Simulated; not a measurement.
# MgNaH (singlet): trial inputs and their diagnosis at angle Na1–Mg2–H3 = 123.6°

2 inputs are run for MgNaH (singlet) as typed; the log has to tell whether the result can be used and what must change.

Program: an electronic-structure code, Gaussian basis. Level of theory: the settings change from run to run. These are calculated values, not measurements.

26 further runs of the same task are left out: 14 for a known fault of the program, 9 that didn't finish, 3 set aside as unsound or not needed. Runs told in other sessions of the task aren't counted.

## Step 1: What is computed

The geometry derives from a PBE0/def2-TZVP stationary point (not a proven minimum). One angle is set to the value named; bond lengths are kept.

3 atoms, charge 0, spin multiplicity 1.

Atoms are counted from 1 here; the program's logs count them from 0.

Bond lengths: Na1–Mg2 3.016 Å, Mg2–H3 1.747 Å. Angles: Na1–Mg2–H3 123.6°.

As a file:

```
Na    0.7297    0.0000    1.4251
Mg   -0.6956    0.0000   -1.2330
H     0.1301    0.0000   -2.7730
```

## Step 2: Try 1

in.yaml

```yaml
crystal:
  periodic: [false, false, false]
  atoms:
    - {symbol: Na, position_ang: [0.729674, 0.000000, 1.425107]}
    - {symbol: Mg, position_ang: [-0.695586, 0.000000, -1.232992]}
    - {symbol: H, position_ang: [0.130149, 0.000000, -2.772982]}
basis:
  gaussian: {orbitals: def2-TZVP}
magnetization: {spin_polarized: false}
hamiltonian: {xc: hf}
symmetry: c1
output: {forces: true, orbitals: {seedname: orbitals}}
```

Command:

```bash
> dft run in.yaml --threads 1 --pin off --events-out ev --progress --plain --max-ram 2393MiB
```

Standard output:

```text
Error: YAML parse error: error: line 11 column 1: unknown field `symmetry`, expected one of crystal, accuracy, basis, kpoints, hamiltonian, magnetization, projection, total_charge, correlation, batch, efield, external_charges, scf, relax, neb, saddle, md, ramp, phonons, dielectric, real_time, elastic, magnetic_configurations, gw, evaluate, workflow, output, checkpoint, execution
  --> <input>:11:1
   |
 9 | magnetization: {spin_polarized: false}
10 | hamiltonian: {xc: hf}
11 | symmetry: c1
   | ^ unknown field `symmetry`, expected one of crystal, accuracy, basis, kpoints, hamiltonian, magnetization, projection, total_charge, correlation, batch, efield, external_charges, scf, relax, neb, saddle, md, ramp, phonons, dielectric, real_time, elastic, magnetic_configurations, gw, evaluate, workflow, output, checkpoint, execution
12 | output: {forces: true, orbitals: {seedname: orbitals}}
   |
```

Wall time 0.03 s (1 thread of Intel Xeon at 2.60GHz, shared host).

Diagnosis: The run was refused. The input holds a key that the program doesn't read here. Fix: remove it or spell it as the reference does.

## Step 3: Try 2

in.yaml

```yaml
crystal:
  periodic: [false, false, false]
  atoms:
    - {symbol: Na, position_ang: [0.729674, 0.000000, 1.425107]}
    - {symbol: Mg, position_ang: [-0.695586, 0.000000, -1.232992]}
    - {symbol: H, position_ang: [0.130149, 0.000000, -2.772982]}
basis:
  gaussian: {orbitals: cc-pVTZ, point_charges: [{charge: 1.00, position_ang: [5.001, -0.386, -0.057]}]}
magnetization: {spin_polarized: false, initial_magnetization: 1}
correlation: {method: ccsd_t, electrons: outside_noble_gas}
```

Launched as before.

Standard output:

```text
Error: a molecule whose nuclei and cores have a total charge of 24 cannot have a net charge of 0 together with 1 unpaired electrons
```

Wall time 0.03 s (1 thread of Intel Xeon at 2.60GHz, shared host).

Diagnosis: The run was refused. The number of unpaired electrons doesn't fit the electron count. To mend it, make charge and initial_magnetization agree.

## Step 4: How the runs ended

```csv
try,level,ended,cause,time
1,HF/def2-TZVP,refused,the input holds a key that the program doesn't read here,0.03 s
2,CCSD(T) on ROHF/cc-pVTZ,refused,the number of unpaired electrons doesn't fit the electron count,0.03 s
```

2 refused.
